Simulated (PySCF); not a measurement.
Gas-phase reaction: t-C2H2Cl2 + 3 CH2Cl → 5 Cl + C5H8 (cyclic)

Computed with PySCF and rigid-rotor harmonic-oscillator thermochemistry at 1 bar. † marks an energy on the PBE0/def2-TZVP geometry and frequencies; other levels use their own. MP2 and CCSD(T) freeze the core. 6-31G* has spherical d functions here. Open shells (unrestricted): CH2Cl (multiplicity 2), Cl (multiplicity 2, electronic degeneracy 6); the rest are closed-shell singlets. Spin-orbit splitting is ignored; it lowers the true energy and changes the entropy of Cl. CH2Cl: computed as isolated molecules; such fragments, hydroxides, amides, oligomers or adducts are transient or little studied in the gas. MP2 isn't extrapolated to the basis-set limit; its ΔH°(298 K) is 162.6 kJ in def2-SVP and 295.6 kJ in def2-TZVPP. CCSD(T) isn't extrapolated to the basis-set limit. The harmonic model lacks anharmonicity and excited electronic states, which grow with temperature; levels with a mode under 35 cm⁻¹ are left out. Warning, point group unlike the PBE0 one: CH2Cl (HF/6-31G*).

ΔH° and ΔS° at 298 K: CCSD(T)/def2-SVP† 149 kJ, 102 J/K; HF/6-31G* 22 kJ, 99 J/K; M06-2X/def2-TZVP† 317 kJ, 102 J/K; MP2/def2-TZVPP† 296 kJ, 102 J/K.

### Question
With the heat capacities included, give log10 K (1 bar) at 600, 800, 1200, 1400, 2500 K from CCSD(T)/def2-SVP†, HF/6-31G*, M06-2X/def2-TZVP†, MP2/def2-TZVPP†.

### Answer
```json
[
 {"T (K)": "600", "CCSD(T)/def2-SVP†": "-7.7", "HF/6-31G*": "3.1", "M06-2X/def2-TZVP†": "-22.4", "MP2/def2-TZVPP†": "-20.5"},
 {"T (K)": "800", "CCSD(T)/def2-SVP†": "-4.5", "HF/6-31G*": "3.6", "M06-2X/def2-TZVP†": "-15.5", "MP2/def2-TZVPP†": "-14.1"},
 {"T (K)": "1200", "CCSD(T)/def2-SVP†": "-1.3", "HF/6-31G*": "4.1", "M06-2X/def2-TZVP†": "-8.6", "MP2/def2-TZVPP†": "-7.7"},
 {"T (K)": "1400", "CCSD(T)/def2-SVP†": "-0.3", "HF/6-31G*": "4.3", "M06-2X/def2-TZVP†": "-6.6", "MP2/def2-TZVPP†": "-5.8"},
 {"T (K)": "2500", "CCSD(T)/def2-SVP†": "2.5", "HF/6-31G*": "5.0", "M06-2X/def2-TZVP†": "-1.0", "MP2/def2-TZVPP†": "-0.6"}
]
```
